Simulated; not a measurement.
Stretching the C1–H2 bond in CH (multiplicity 2 held). Energies count from the point at 1.124 Å.


R- and RO- levels are restricted; in cc, def2 and unpolarised 6-31G sets they are followed outwards from rest. U- levels take the lowest unrestricted solution at each point, which mixes spins at long bonds. Full CI gives the lowest state of the spin. Levels need not reach the same state.

Cores are frozen in the correlated methods.

Run with Gaussian orbitals.

Energies in kJ/mol.

| R (Å) | RO-r2SCAN/cc-pVTZ | U-r2SCAN/cc-pVTZ | RO-wB97X-V/cc-pVTZ | FCI/cc-pVTZ |
|---|---|---|---|---|
| 0.899 | 109 | 104 | 110 | 107 |
| 1.011 | 22 | 19 | 22 | 21 |
| 1.124 | 0 | 0 | 0 | 0 |
| 1.236 | 13 | 15 | 14 | 14 |
| 1.348 | 43 | 46 | 46 | 44 |
| 1.517 | 102 | 106 | 109 | 102 |
| 1.685 | 164 | 168 | 177 | 160 |
| 1.966 | 259 | 252 | 284 | 239 |
| 2.247 | 338 | 297 | 376 | 291 |
| 2.584 | 411 | 323 | 466 | 322 |
| 3.034 | 478 | 338 | 559 | 336 |
| 3.595 | 526 | 344 | 639 | 340 |
| 4.494 | 560 | 346 | 717 | 341 |

Doubts at one or more of the structures used: a restricted determinant that unrestricted orbitals would lower (RO-r2SCAN/cc-pVTZ, RO-wB97X-V/cc-pVTZ); a spin-contaminated determinant (U-r2SCAN/cc-pVTZ).
